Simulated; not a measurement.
# Reading a saddle point

A first-order saddle point of CH3FOS2, singlet, PBE0-D4/def2-TZVP, with one imaginary mode of 1241i cm⁻¹:

H1  (-1.106, -0.754, 0.362)
O2  (-0.206, -0.238, 0.879)
C3  (0.489, 0.316, -0.016)
S4  (1.923, 1.180, 0.442)
S5  (0.111, 0.274, -1.676)
H6  (-1.124, -0.566, -1.286)
F7  (-1.868, -1.143, -0.462)
H8  (1.781, 0.930, 1.756)
(Å)

Basis: def2-TZVPP and def2-QZVPP; cores frozen in the correlated methods. Extrapolation: Hartree–Fock as exp(−7.88 √X), correlation as X^−2.97.

(1) Which contacts change along the imaginary mode, and what lies on either side? (Judge from chemistry; the calculation decides.)

(2) Which side is lower, and how far does the saddle lie above each? (Judge from chemistry; the value comes from the calculation.)

The T1 diagnostic stays at or below 0.017.

Results:

(1) Computed: The step is CH₂OS₂ ([OH][C]([S])[SH]) + HF → CH₂OS₂ ([O][C]([SH])[SH]) + HF, with the molecules in contact on both sides. Shortening one way: H1–F7, S5–H6; lengthening the same way: H1–O2, H6–F7.
```json
{"pair": "H1–F7", "one side (Å)": "1.68", "saddle (Å)": "1.19", "other side (Å)": "0.95"}
{"pair": "S5–H6", "one side (Å)": "2.02", "saddle (Å)": "1.54", "other side (Å)": "1.35"}
{"pair": "H1–O2", "one side (Å)": "0.99", "saddle (Å)": "1.16", "other side (Å)": "1.63"}
{"pair": "H6–F7", "one side (Å)": "0.97", "saddle (Å)": "1.25", "other side (Å)": "2.08"}
```

(2) By the calculation: The side with H1–F7, S5–H6 short is lower by 0.122 eV; the saddle lies 0.608 eV above it and 0.486 eV above the other (CCSD(T) at an estimated basis limit (MP2 extrapolated from triple and quadruple zeta, plus CCSD(T) − MP2 in triple zeta); electronic energies).

Labels in which every atom is bracketed show which atoms are joined, not bond orders.

For scale, one of the runs: CCSD(T)/def2-TZVPP, 219 basis functions (an equivalent command: `dft run in.yaml --threads 4`). Time: 110 s of wall clock on 4 CPU threads; the host was shared. Peak host memory: 3.4 GiB.
